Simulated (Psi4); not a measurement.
**NH3 (ammonia) at SCAN/aug-cc-pVDZ (sweep point 8)**

Aim: the vertical ionisation energy of NH3 (ammonia) at SCAN/aug-cc-pVDZ (sweep point 8), from 2 runs. 

The calculation is run with Psi4 1.11.

## Step 1: The molecule

NH3 has 4 atoms, charge 0, and is taken as a singlet. As SMILES, `N`. The shape is that of a GFN2-xTB optimisation.

Bond lengths: N1–H2 1.013 Å, N1–H3 1.013 Å, N1–H4 1.013 Å. Angles: H2–N1–H3 107.7°, H2–N1–H4 107.7°, H3–N1–H4 107.7°.

## Step 2: The energy at SCAN/aug-cc-pVDZ (sweep point 8)

Contents of job.dat:

```
memory 1.6 GB

molecule geom {
  0 1
  N     -0.068160     0.242830     0.108060
  H      0.491930    -0.300470     0.753380
  H     -0.891960    -0.300620    -0.118350
  H      0.468190     0.358250    -0.743090
  symmetry c1
}

set basis aug-cc-pVDZ
set puream true
set scf_type pk
set dft_radial_points 99
set dft_spherical_points 590

energy("scan")
```

Started as:

```
$ psi4 job.dat job.out -n 1
```

job.out:

```text
[...]
  Running in c1 symmetry.
[...]
  Nuclear repulsion =   11.945306870429269
[...]
  Multiplicity = 1
[...]
  Nalpha       = 5
  Nbeta        = 5
[...]
    Number of basis functions: 50
[...]
   @RKS iter   1:   -56.24410979172083   -1.38512e-01   1.64967e-02 ADIIS/DIIS
[...]
   @RKS iter   7:   -56.53839799929312   -7.13946e-08   4.16758e-07 DIIS
[...]
    Orbital Energies [Eh]
    ---------------------
    Doubly Occupied:
       1A    -14.152050     2A     -0.820934     3A     -0.430790
       4A     -0.430684     5A     -0.235769
[...]
  @RKS Final Energy:   -56.53839799929312
   => Energetics <=
    Nuclear Repulsion Energy =             11.9453068704292686
    One-Electron Energy =                 -99.6168291069527072
    Two-Electron Energy =                  39.1253651417883788
    DFT Exchange-Correlation Energy =      -7.9922409045580531
    Empirical Dispersion Energy =           0.0000000000000000
    VV10 Nonlocal Energy =                  0.0000000000000000
    Total Energy =                        -56.5383979992931174
[...]
 Multipole Moments:
 ------------------------------------------------------------------------------------
     Multipole            Electronic (a.u.)      Nuclear  (a.u.)        Total (a.u.)
 ------------------------------------------------------------------------------------
 L = 1.  Multiply by 2.5417464519 to convert [e a0] to [Debye]
 Dipole X            :         -0.0668429            0.2102521            0.1434092
 Dipole Y            :          0.2376200           -0.7490616           -0.5114415
 Dipole Z            :          0.1058482           -0.3333310           -0.2274827
 Magnitude           :                                                    0.5778296
[...]
```

It took 9.6 s on 1 thread of AMD EPYC 7B13 (Zen 3), shared host; peak memory 1.1 GiB.

## Step 3: The doublet cation

Contents of job.inp:

```
memory 1600 mb

molecule {
  1 2
  N     -0.068160     0.242830     0.108060
  H      0.491930    -0.300470     0.753380
  H     -0.891960    -0.300620    -0.118350
  H      0.468190     0.358250    -0.743090
  symmetry c1
}

set {
  basis aug-cc-pVDZ
  reference uks
  puream true
  scf_type pk
  dft_radial_points 99
  dft_spherical_points 590
  maxiter 150
}

E, wfn = energy('scan', return_wfn=True)
```

Started as:

```
$ psi4 job.inp job.out -n 1
```

job.out:

```text
[...]
  Running in c1 symmetry.
[...]
  Nuclear repulsion =   11.945306870429269
[...]
  Multiplicity = 2
[...]
  Nalpha       = 5
  Nbeta        = 4
[...]
    Number of basis functions: 50
[...]
   @UKS iter   1:   -56.09054526826945    1.50523e-02   7.34978e-03 DIIS/ADIIS
[...]
   @UKS iter   7:   -56.14659953740433   -7.98856e-08   2.87214e-07 DIIS
[...]
   @S^2 Observed:                7.541498093E-01
[...]
    Orbital Energies [Eh]
    ---------------------
    Alpha Occupied:
       1A    -14.628062     2A     -1.253696     3A     -0.830385
       4A     -0.830272     5A     -0.729006
    Alpha Virtual:
       6A     -0.222317     7A     -0.150581     8A     -0.150530
       9A     -0.090444    10A     -0.084258    11A     -0.084217
      12A     -0.059576    13A     -0.013140    14A     -0.013133
      15A      0.013436    16A      0.028981    17A      0.028999
      18A      0.135407    19A      0.235064    20A      0.235078
      21A      0.265493    22A      0.319699    23A      0.323662
      24A      0.323753    25A      0.382092    26A      0.382222
[...]
  @UKS Final Energy:   -56.14659953740433
   => Energetics <=
    Nuclear Repulsion Energy =             11.9453068704292686
    One-Electron Energy =                 -95.4723980112251240
    Two-Electron Energy =                  35.0784432727294728
    DFT Exchange-Correlation Energy =      -7.6979516693379395
    Empirical Dispersion Energy =           0.0000000000000000
    VV10 Nonlocal Energy =                  0.0000000000000000
    Total Energy =                        -56.1465995374043274
[...]
 Multipole Moments:
 ------------------------------------------------------------------------------------
     Multipole            Electronic (a.u.)      Nuclear  (a.u.)        Total (a.u.)
 ------------------------------------------------------------------------------------
 L = 1.  Multiply by 2.5417464519 to convert [e a0] to [Debye]
 Dipole X            :         -0.0871733            0.2102521            0.1230787
 Dipole Y            :          0.3107299           -0.7490616           -0.4383316
 Dipole Z            :          0.1383032           -0.3333310           -0.1950278
 Magnitude           :                                                    0.4952967
[...]
```

Run time: 14 s. Hardware: 1 thread of AMD EPYC 7B13 (Zen 3), shared host; peak memory 1.1 GiB.

## Step 4: Results

At SCAN/aug-cc-pVDZ (sweep point 8):

| quantity | value |
| --- | --- |
| singlet NH3: total energy | -56.53840 Eh |
| singlet NH3: dipole moment | 1.47 D |
| singlet NH3: HOMO energy | -6.42 eV |
| singlet NH3: LUMO energy | -0.02 eV |
| singlet NH3: HOMO–LUMO gap | 6.40 eV |
| doublet cation: total energy | -56.14660 Eh |
| doublet cation: HOMO energy (highest over α and β) | -19.84 eV |
| doublet cation: LUMO energy (lowest over α and β) | -14.66 eV |
| doublet cation: ⟨S²⟩ | 0.754 |
| vertical ionisation energy (to the doublet cation) | 10.661 eV |

**Reading.** Removing an electron at fixed nuclei costs 10.66 eV (246 kcal/mol). The negative HOMO energy of the first species, 6.42 eV, lies 4.25 eV below that difference.
